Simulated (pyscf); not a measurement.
Optimised with ωB97X-D3(BJ)/def2-SVP in PySCF.

SMILES: [O]=[Hf]([OH])[OH]
```xyz
6

O      0.2596     0.4258     1.4346
Hf    -0.1908     0.0061    -0.2232
O     -0.6009    -1.9075    -0.4273
O     -1.4625     1.2894    -1.0017
H     -0.7075    -2.7169     0.0766
H     -1.9892     2.0596    -0.7780
```
Charge 0, spin multiplicity 1.

Problem. What is the homolytic dissociation enthalpy (298 K, ωB97M-D3(BJ)/def2-TZVP) of the Hf–O bond of O=Hf(OH)–OH, to [O=Hf–OH]• + OH•?

Solution. Hf–O to [O=Hf–OH]• + OH•: 494.0 kJ/mol. The 7 functionals that were run give +473.7 (B3LYP-D3(BJ)) to +502.4 kJ/mol (ωB97X-D3(BJ)). The radicals are drawn with the spin at the cut bond; how far it spreads was not checked. Other isomers of [O=Hf–OH]• were not searched in full and may lie lower. Left out: the spin-orbit lowering of OH. Open-shell species with a d-block atom are single-reference here; other states, and whether the spin sits on metal or ligand, were not checked. Elements past Kr carry the def2 core potentials, without spin-orbit coupling.
